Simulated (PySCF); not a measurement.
**HNO3 (peroxynitrous acid): TPSS/6-311+G(d,p)**

Aim: the energy change on altering one bond length of HNO3 (peroxynitrous acid) at TPSS/6-311+G**, from 2 runs. 

The results are computed with PySCF 2.14.0.

1 further run of the same task is left out (set aside as unsound or not needed). Runs told in other sessions of the task aren't counted.

## (1) The structure to begin with

HNO3: 5 atoms, total charge 0, spin state singlet. SMILES: `O=NOO`. The coordinates come from a GFN2-xTB relaxation. This is one conformer, not always the lowest.

Bond lengths: O1–N2 1.201 Å, N2–O3 1.273 Å, O3–O4 1.436 Å, O4–H5 0.984 Å. Angles: O1–N2–O3 119.9°, N2–O3–O4 119.3°, O3–O4–H5 102.4°.

## (2) The energy at TPSS/6-311+G(d,p)

File mol.xyz:

```xyz
5

O      0.065910    -0.913420     1.047340
N     -0.887330    -0.616080     0.379900
O     -0.768700     0.249290    -0.545570
O      0.510450     0.860430    -0.776300
H      1.079670     0.419780    -0.105350
```

File calc.py:

```python
from pyscf import gto, dft

mol = gto.M(
    atom='mol.xyz',
    basis='6-311+g**',
    max_memory=1860,
    spin=0,
    verbose=3,
)

calc0 = dft.RKS(mol, xc='tpss')
calc0.conv_tol = 1e-10
calc0.grids.level = 5
calc0.kernel()
if not calc0.converged:
    calc0 = calc0.newton().run(calc0.mo_coeff, calc0.mo_occ)

e_final = calc0.e_tot
print('E(%s) = %.9f' % ('TPSS', e_final))
```

Run with:

```
$ OMP_NUM_THREADS=1 python calc.py
```

Log:

```text
converged SCF energy = -280.970720878883
E(TPSS) = -280.970720879
```

Run time: 37 s. Hardware: 1 thread of Arm Neoverse V2, shared host; peak memory 0.49 GiB.

## (3) The distorted shape

File input.py:

```python
from pyscf import gto, dft

mol = gto.M(
    atom='''
O     -1.083990    -2.303519     2.197179
N     -2.885353    -1.741628     0.935900
O     -2.661175    -0.106316    -0.812985
O      0.964611     1.625977    -1.466994
H      2.040281     0.793269    -0.199083
''',
    charge=0,
    basis='6-311+g**',
    verbose=3,
    max_memory=1860,
    spin=0,
    unit='bohr',
)

ks = dft.RKS(mol)
ks.xc = 'tpss'
ks.conv_tol = 1e-10
ks.grids.level = 5
ks.kernel()
if not ks.converged:
    ks = ks.newton().run(ks.mo_coeff, ks.mo_occ)

e_final = ks.e_tot
print('E = %.10f Eh' % e_final)
```

Run with:

```
$ OMP_NUM_THREADS=1 python input.py
```

Log:

```text
converged SCF energy = -280.941368309364
E = -280.9413683094 Eh
```

Wall time 43 s (1 thread of Arm Neoverse V2, shared host); peak memory 0.49 GiB.

## (4) Outcome

At TPSS/6-311+G**:

| quantity | value |
| --- | --- |
| first shape: total energy | -280.97072 Eh |
| first shape: dipole moment | 0.88 D |
| first shape: HOMO energy | -7.48 eV |
| first shape: LUMO energy | -3.52 eV |
| first shape: HOMO–LUMO gap | 3.96 eV |
| distorted shape: total energy | -280.94137 Eh |
| distorted shape: dipole moment | 1.89 D |
| distorted shape: HOMO energy | -7.49 eV |
| distorted shape: LUMO energy | -6.60 eV |
| distorted shape: HOMO–LUMO gap | 0.89 eV |
| energy change with the O3–O4 bond stretched from 1.436 to 2.154 Å | 0.799 eV |

**Reading.** One bond (distorted shape) is far stretched, which a spin-restricted single reference describes badly; a broken-symmetry solution may lie lower. With the O3–O4 bond stretched from 1.436 to 2.154 Å the energy rises by 0.80 eV (77.1 kJ/mol). The first shape isn't relaxed at this level, so the change isn't measured from a minimum. A restricted reference can't describe the breaking bond well at this length. Mulliken charges (distorted shape) run from -0.32 on O4 to +0.24 on H5; in a basis this large or diffuse they mean little.
